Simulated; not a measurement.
Predict the output of the script below (the DFT code, driven from Python).

Script `conformers.py`:
```python
'''Conformer energies of C3H8O2.'''

import dft as az
from rdkit import Chem
from rdkit.Chem import AllChem

rd = Chem.AddHs(Chem.MolFromSmiles('COCCO'))
ids = list(AllChem.EmbedMultipleConfs(rd, numConfs=20, randomSeed=826, pruneRmsThresh=0.4))
field = [energy for _, energy in AllChem.MMFFOptimizeMoleculeConfs(rd)]
distinct = {round(e, 2): i for i, e in zip(ids, field)}
chosen = sorted(distinct.items())[:4]
found = []
for force_field, index in chosen:
    c3h8o2 = az.Crystal.molecule()
    for atom, xyz in zip(rd.GetAtoms(), rd.GetConformer(index).GetPositions()):
        c3h8o2 = c3h8o2.atom(atom.GetSymbol(), xyz.round(5).tolist())
    job = (
        c3h8o2.calculation()
        .basis(gaussian='def2-SVP')
        .functional('HF')
    )
    found.append(job.run().report['free_energy_ev'])
print('conformer   MMFF (kcal/mol)   this level (eV)')
for (force_field, index), e in zip(chosen, found):
    print(f'{index:9d} {force_field - chosen[0][0]:17.2f} {(e - min(found)):17.3f}')
```

```console
$ python conformers.py
conformer   MMFF (kcal/mol)   this level (eV)
        1              0.00             0.000
        2              3.55             0.080
        4              4.67             0.158
        3              6.93             0.244
```

The conformers keep their force-field geometries. Run time: 3.7 s on 1 thread of Arm Neoverse V2, on a shared host, peak memory 0.3 GiB.
